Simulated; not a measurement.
Zr (ω phase, P6/mmm, No. 191, 3 atoms in the cell): volume per atom by level of theory

No measured value is used here.

```tsv
level (code)	value (Å³/atom)
LDA	21.58
PBE	23.13
PBEsol	22.21
PBE-D3(BJ)	22.20
rVV10	23.42
r²SCAN-D4	23.05
r²SCAN+rVV10	22.92
```

The program's density-functional and Hartree–Fock values are scalar-relativistic unless marked +SOC, with PAW data made under PBE.

The ω phase is zirconium's known high-pressure form, not the hcp ground state at ambient conditions. Its cell was relaxed at each level.

The program is a first-principles code.
